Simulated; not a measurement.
in.yaml

```yaml
crystal:
  periodic: [false, false, false]
  atoms:
    - {symbol: Sc, position_ang: [0.000000, 0.000000, 0.000000]}
    - {symbol: B, position_ang: [0.000000, 0.000000, 5.803000]}
basis:
  gaussian: {orbitals: def2-SVP}
correlation: {active_space: {window: {electrons: 4, orbitals: 4}}}
magnetization: {spin_polarized: true, initial_magnetization: 2}
```

```sh
$ dft run in.yaml --threads 1 --pin off --events-out ev --progress --plain --max-ram 2393MiB
```

(1) How does this run end?

Results:

(1) Refused. The input was made wrong on purpose (active space on unrestricted orbitals), so the run isn't a sound calculation of what was asked.
```
Error: invalid value for `correlation.active_space`: it starts from restricted Hartree–Fock orbitals; set hamiltonian.xc: hf without magnetization.spin_polarized
```

The calculation behind this (2 atoms in its input) lasted 0.03 s of wall time on one thread of Arm Neoverse N1. The host was shared with other jobs. The program was a development build.
